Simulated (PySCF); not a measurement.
Consider `CC(C)=O` (C3H6O). Atom numbers as in the mapped SMILES `[CH3:1][C:2]([CH3:3])=[O:4]`.

Computed at PBE0-D3(BJ)/ma-def2-TZVP // PBE0-D3(BJ)/ma-def2-SVP with PySCF (density fitting, grid level 2). Zero-point and thermal terms (298.15 K, 1 bar) come from unscaled PBE0-D3(BJ)/ma-def2-SVP harmonic frequencies, with soft modes damped to free rotors in the entropy.

(1) What are the vertical and the adiabatic ionisation energy for forming the radical cation?

(2) Where does the unpaired spin of the relaxed radical cation sit?

(3) What oxidation potential follows in dichloromethane (IEF-PCM), given that Fc+/Fc comes at 4.56 V absolute with this functional and basis?

(4) How far is −ε(HOMO) from the vertical value by ΔSCF?

## Answers

(1) 9.55 eV vertical and 9.41 eV adiabatic, the latter with zero-point energy.

(2) O4 (carbonyl oxygen) 0.82, C3 (carbon α to the carbonyl-type group) 0.12, C1 (carbon α to the carbonyl-type group) 0.12 (intrinsic atomic orbital populations).

(3) In the gas phase ΔG of oxidation is 9.410 eV, and solvation is -20.6 kJ/mol for the parent and -234.9 kJ/mol for the product, so the absolute potential is 7.19 V, or 2.63 V against Fc+/Fc. Fc+/Fc in dichloromethane, 4.56 V, is PBE0-D3(BJ)/ma-def2-TZVP on PBE0-D3(BJ)/def2-SVP structures with GFN2-xTB thermal terms. Benchmark calculations put it near 5.0 V in acetonitrile and DMSO, so it is about 0.4 V low, and the value against it can read up to that much too high. The solvent is electrostatics only, on gas-phase structures; the absolute scale refers to an electron at rest in vacuum.

(4) −ε(HOMO) = 7.26 eV, which is 2.29 eV below the ΔSCF value.

Run time: the PySCF run behind this (10 atoms in its input) took 9.3 min of wall time on one thread of Arm Neoverse V2, with a peak memory of 0.61 GiB. The host was shared, so the time is rough.
